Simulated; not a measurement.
# Molecular dynamics of CH5Al

input.yaml

```yaml
crystal:
  periodic: [false, false, false]
  atoms:
    - { symbol: C, position_ang: [-0.430557, -0.661102, -0.343306] }
    - { symbol: Al, position_ang: [0.55943, 0.77991, 0.420513] }
    - { symbol: H, position_ang: [-1.039949, -1.194921, 0.392359] }
    - { symbol: H, position_ang: [-1.123227, -0.29331, -1.109472] }
    - { symbol: H, position_ang: [0.208362, -1.400662, -0.835779] }
    - { symbol: H, position_ang: [0.032743, 1.491375, 1.631056] }
    - { symbol: H, position_ang: [1.854399, 1.21071, -0.201072] }
basis:
  gaussian: { orbitals: STO-3G }
hamiltonian:
  xc: pbe0
  dispersion: d4
md:
  timestep: 1.0
  n_steps: 266
  ensemble: nvt_langevin
  temperature: 700.0
  initial_velocities: maxwell_boltzmann
  seed: 571905
  friction: 0.005
```

Run as:

```bash
$ dft run input.yaml --threads 1 --pin off --max-ram 2048MiB --backend cpu --events-out ev --progress --plain --runs-dir out
```

It starts from a relaxed structure.

Output, in part (step lines, the closing report, with atoms numbered from 0):

```
md step     0: t =     0.00 fs  T =   600.0 K  F+E_penalty+E_count = -7618.52026640 eV  E_kin = 0.542892 eV  (19 SCF iters)
[... lines left out ...]
Total energy: -7618.20987733 eV, -279.9640491839 hartree
Atom 0 at     0.571560    -1.027832    -0.059312 Å, force    -1.472044    -2.026758    -2.118677 eV/Å
Atom 1 at     0.631054     0.754421     0.315801 Å, force     0.151257     2.395586     0.031742 eV/Å
Atom 2 at     0.269518    -1.255370    -1.139742 Å, force     1.313276     0.495200     1.363674 eV/Å
Atom 3 at     1.474643    -1.591320     0.224703 Å, force    -0.593716    -0.171375    -0.185096 eV/Å
Atom 4 at    -0.334851    -1.388928     0.433540 Å, force     0.467774    -0.681607     0.762665 eV/Å
Atom 5 at    -0.335120     1.364693     1.271973 Å, force    -0.158983    -0.057808     0.256940 eV/Å
Atom 6 at     1.539663     1.699761    -0.391678 Å, force     0.292437     0.046762    -0.111248 eV/Å
Dipole moment:     0.014104    -0.061408     0.025711 e Å
```

The steps, from the saved trajectory:

```json
{"time (fs)": "0", "T (K)": "600", "potential energy less start (eV)": "0.000"}
{"time (fs)": "8", "T (K)": "233", "potential energy less start (eV)": "0.397"}
{"time (fs)": "16", "T (K)": "348", "potential energy less start (eV)": "0.358"}
{"time (fs)": "24", "T (K)": "467", "potential energy less start (eV)": "0.325"}
{"time (fs)": "32", "T (K)": "580", "potential energy less start (eV)": "0.291"}
{"time (fs)": "40", "T (K)": "438", "potential energy less start (eV)": "0.431"}
{"time (fs)": "48", "T (K)": "656", "potential energy less start (eV)": "0.288"}
{"time (fs)": "56", "T (K)": "739", "potential energy less start (eV)": "0.290"}
{"time (fs)": "64", "T (K)": "672", "potential energy less start (eV)": "0.317"}
{"time (fs)": "72", "T (K)": "667", "potential energy less start (eV)": "0.407"}
{"time (fs)": "80", "T (K)": "565", "potential energy less start (eV)": "0.514"}
{"time (fs)": "88", "T (K)": "605", "potential energy less start (eV)": "0.449"}
{"time (fs)": "96", "T (K)": "801", "potential energy less start (eV)": "0.308"}
{"time (fs)": "104", "T (K)": "791", "potential energy less start (eV)": "0.269"}
{"time (fs)": "112", "T (K)": "482", "potential energy less start (eV)": "0.542"}
{"time (fs)": "120", "T (K)": "463", "potential energy less start (eV)": "0.524"}
{"time (fs)": "128", "T (K)": "632", "potential energy less start (eV)": "0.336"}
{"time (fs)": "136", "T (K)": "452", "potential energy less start (eV)": "0.413"}
{"time (fs)": "144", "T (K)": "572", "potential energy less start (eV)": "0.381"}
{"time (fs)": "152", "T (K)": "592", "potential energy less start (eV)": "0.335"}
{"time (fs)": "160", "T (K)": "586", "potential energy less start (eV)": "0.378"}
{"time (fs)": "168", "T (K)": "469", "potential energy less start (eV)": "0.306"}
{"time (fs)": "176", "T (K)": "477", "potential energy less start (eV)": "0.394"}
{"time (fs)": "184", "T (K)": "500", "potential energy less start (eV)": "0.346"}
{"time (fs)": "192", "T (K)": "307", "potential energy less start (eV)": "0.546"}
{"time (fs)": "200", "T (K)": "630", "potential energy less start (eV)": "0.245"}
{"time (fs)": "208", "T (K)": "443", "potential energy less start (eV)": "0.384"}
{"time (fs)": "216", "T (K)": "432", "potential energy less start (eV)": "0.518"}
{"time (fs)": "224", "T (K)": "374", "potential energy less start (eV)": "0.578"}
{"time (fs)": "232", "T (K)": "788", "potential energy less start (eV)": "0.189"}
{"time (fs)": "240", "T (K)": "612", "potential energy less start (eV)": "0.398"}
{"time (fs)": "248", "T (K)": "430", "potential energy less start (eV)": "0.515"}
{"time (fs)": "256", "T (K)": "900", "potential energy less start (eV)": "0.188"}
{"time (fs)": "264", "T (K)": "499", "potential energy less start (eV)": "0.549"}
```

The run went to its last step. The mean temperature of the second half is 23 % below the set value. A run of 0.27 ps of so small a system gives no equilibrium averages. Limits of this set-up: minimal basis.

The same pairs are bonded in the first frame and the last. Pairs count as bonded within 1.25 times the sum of covalent radii (0.12 Å more for H–H).

Last frame:

```xyz
7
Properties=species:S:1:pos:R:3
C 0.572 -1.028 -0.059
Al 0.631 0.754 0.316
H 0.270 -1.255 -1.140
H 1.475 -1.591 0.225
H -0.335 -1.389 0.433
H -0.335 1.365 1.272
H 1.540 1.700 -0.392
```

Run time: 2.9 min on 1 thread of Arm Neoverse V1 (shared host), peak memory 0.074 GiB.
